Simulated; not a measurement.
## Molecular dynamics of ClH4NSi

Input file:

```yaml
crystal:
  periodic: [false, false, false]
  atoms:
    - { symbol: Si, position_ang: [-0.049251, -0.035587, -0.026299] }
    - { symbol: H, position_ang: [-0.094226, 0.025322, 1.441907] }
    - { symbol: Cl, position_ang: [1.988788, -0.078772, -0.522852] }
    - { symbol: H, position_ang: [-0.583572, 1.163615, -0.687946] }
    - { symbol: "N", position_ang: [-0.926401, -1.402872, -0.549402] }
    - { symbol: H, position_ang: [-0.889918, -2.27504, -0.053781] }
    - { symbol: H, position_ang: [-1.195819, -1.526167, -1.508527] }
basis:
  gaussian: { orbitals: def2-SVPD }
hamiltonian:
  xc: { name: BHLYP }
  dispersion: d4
md:
  timestep: 1.0
  n_steps: 100
  ensemble: nvt_nose_hoover
  temperature: 700.0
  initial_velocities: maxwell_boltzmann
  seed: 441096
```

Launched with:

```bash
$ dft run input.yaml --threads 2 --pin off --max-ram 3072MiB --backend cpu --events-out ev --progress --plain --runs-dir out
```

It starts from a relaxed structure.

Output, in part (step lines, the closing report, with atoms numbered from 0):

```
md step     0: t =     0.00 fs  T =   700.0 K  F+E_penalty+E_count = -21949.69649405 eV  E_kin = 0.452410 eV  conserved = -21949.24408405 eV  (23 SCF iters)
[... lines left out ...]
Total energy: -21949.29598609 eV, -806.6217497216 hartree
Atom 0 at    -0.085273    -0.085904    -0.038767 Å, force     1.443623     1.489989    -0.347932 eV/Å
Atom 1 at    -0.177739     0.026937     1.430302 Å, force     0.261808    -0.006044    -0.124515 eV/Å
Atom 2 at     2.061213    -0.046429    -0.517860 Å, force    -1.298202    -0.295726     0.388287 eV/Å
Atom 3 at    -0.551697     1.050087    -0.819979 Å, force    -0.101811     0.440489     0.082718 eV/Å
Atom 4 at    -0.990201    -1.374810    -0.551275 Å, force    -2.002697    -3.685370    -0.226708 eV/Å
Atom 5 at    -0.945836    -2.233602     0.021451 Å, force     0.141377     0.916171    -0.480864 eV/Å
Atom 6 at    -1.745138    -1.581148    -1.242271 Å, force     1.555902     1.140491     0.709014 eV/Å
Dipole moment:    -0.683595    -0.302515     0.081237 e Å
```

The steps, from the saved trajectory:

| time (fs) | T (K) | potential energy less start (eV) | conserved less start (meV/atom) |
| --- | --- | --- | --- |
| 0 | 700 | 0.000 | 0.00 |
| 3 | 465 | 0.160 | 1.06 |
| 6 | 319 | 0.254 | 0.99 |
| 9 | 358 | 0.223 | 0.22 |
| 12 | 254 | 0.296 | 1.00 |
| 15 | 238 | 0.307 | 1.02 |
| 18 | 379 | 0.212 | 0.34 |
| 21 | 445 | 0.174 | 0.74 |
| 24 | 329 | 0.253 | 1.04 |
| 27 | 316 | 0.259 | 0.51 |
| 30 | 386 | 0.218 | 0.85 |
| 33 | 400 | 0.212 | 0.90 |
| 36 | 338 | 0.252 | 0.56 |
| 39 | 296 | 0.283 | 0.90 |
| 42 | 303 | 0.281 | 0.86 |
| 45 | 163 | 0.374 | 0.84 |
| 48 | 185 | 0.361 | 0.90 |
| 51 | 372 | 0.243 | 0.83 |
| 54 | 372 | 0.247 | 0.75 |
| 57 | 330 | 0.278 | 0.82 |
| 60 | 375 | 0.256 | 1.09 |
| 63 | 465 | 0.200 | 0.64 |
| 66 | 443 | 0.222 | 0.82 |
| 69 | 512 | 0.186 | 1.11 |
| 72 | 592 | 0.140 | 0.52 |
| 75 | 408 | 0.267 | 0.73 |
| 78 | 234 | 0.389 | 1.39 |
| 81 | 300 | 0.347 | 0.85 |
| 84 | 428 | 0.269 | 0.68 |
| 87 | 483 | 0.247 | 1.35 |
| 90 | 635 | 0.155 | 0.75 |
| 93 | 713 | 0.115 | 0.60 |
| 96 | 507 | 0.267 | 1.45 |
| 99 | 370 | 0.359 | 0.99 |

The run went to its last step. The conserved energy stayed within 1.5 meV per atom of its start (net change 1.4 meV per atom), so the integration is sound. The mean temperature of the second half is 36 % below the set value. A run of 0.1 ps of so small a system gives no equilibrium averages.

The same pairs are bonded in the first frame and the last. Pairs count as bonded within 1.25 times the sum of covalent radii (0.12 Å more for H–H).

Last frame:

```xyz
7
Properties=species:S:1:pos:R:3
Si -0.085 -0.086 -0.039
H -0.178 0.027 1.430
Cl 2.061 -0.046 -0.518
H -0.552 1.050 -0.820
N -0.990 -1.375 -0.551
H -0.946 -2.234 0.021
H -1.745 -1.581 -1.242
```

Time of the run: 2.9 min on 2 threads of Arm Neoverse V2, with other jobs on the host, peak memory 0.2 GiB.
